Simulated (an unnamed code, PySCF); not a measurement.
System: Al₂H₄, charge 0, multiplicity 1. SMILES: [AlH2][AlH2]
Geometry from a B3LYP-D3(BJ)/def2-TZVP (unnamed code) optimisation:
```
Al
H 1 1.5905
H 1 1.5905 2 116.05
Al 1 2.5886 2 121.97 3 180.00
H 4 1.5905 1 121.97 2 -90.00
H 4 1.5905 5 116.05 1 180.00
```


Property: enthalpy of formation at 298 K (from the atomisation energy, B3LYP-D3(BJ)/def2-TZVP harmonic zero-point and thermal terms from PySCF, and the atoms' enthalpies of formation in the G2/97 table; no spin-orbit terms, and no core term in the frozen-core levels), in kcal/mol. Correlated levels leave the core frozen unless marked. UHF or UKS for open shells. No spin-orbit coupling. Non-relativistic. FCI takes restricted orbitals. The coupled-cluster limit lacks core correlation, which all-electron functionals hold. CBS marks a two-point X^-3 extrapolation of the correlation energy; Hartree-Fock from the larger set. The bracket is a focal-point correction in the basis named.

```
level                                                              program  enthalpy of formation at 298 K (kcal/mol)  minus last row
----------------------------------------------------------  --------------  -----------------------------------------  --------------
HF/def2-SVPD                                                       unnamed                                      131.2            70.2
BP86-D4/def2-TZVPD                                           PySCF + dftd4                                       61.0             0.0
TPSS/def2-TZVPD                                                      PySCF                                       52.1            -8.9
PBE0-D3(BJ)/def2-TZVPD                                     unnamed + dftd3                                       70.9             9.9
BHLYP-D4/def2-TZVPD                                        unnamed + dftd4                                       64.2             3.2
TPSSh-D3(BJ)/def2-TZVPD                                      PySCF + dftd3                                       50.1           -10.9
MN15/def2-TZVPD                                                      PySCF                                       59.2            -1.8
wB97X/def2-TZVPD                                                   unnamed                                       59.6            -1.4
RPA@PBE/cc-pV(T+d)Z                                                unnamed                                       80.0            19.0
MP2/cc-pV(D+d)Z                                                    unnamed                                       91.4            30.4
MP2/cc-pV(Q+d)Z                                                    unnamed                                       70.9             9.9
RI-MP2/CBS(aug-cc-pV(T+d)Z,aug-cc-pV(Q+d)Z)                        unnamed                                       67.6             6.6
RI-MP2/CBS(cc-pV(T+d)Z,cc-pV(Q+d)Z)                                unnamed                                       67.8             6.8
RI-MP2/CBS(def2-TZVPPD,def2-QZVPPD)                                unnamed                                       68.4             7.4
SCS-MP2/def2-SVP                                                   unnamed                                       81.2            20.2
CCSD(T)/aug-cc-pV(D+d)Z                                            unnamed                                       81.3            20.3
CCSD(T)/aug-cc-pV(T+d)Z                                            unnamed                                       67.2             6.2
CCSD(T)/def2-TZVPPD                                                unnamed                                       67.3             6.3
FCI/STO-3G                                                         unnamed                                      -87.5          -148.5
RI-MP2/CBS(def2-TZVPP,def2-QZVPP)+[CCSD(T)-MP2]/def2-QZVPP         unnamed                                       61.1             0.1
CCSD(T)/CBS(cc-pV(T+d)Z,cc-pV(Q+d)Z)                               unnamed                                       61.0             0.0
```
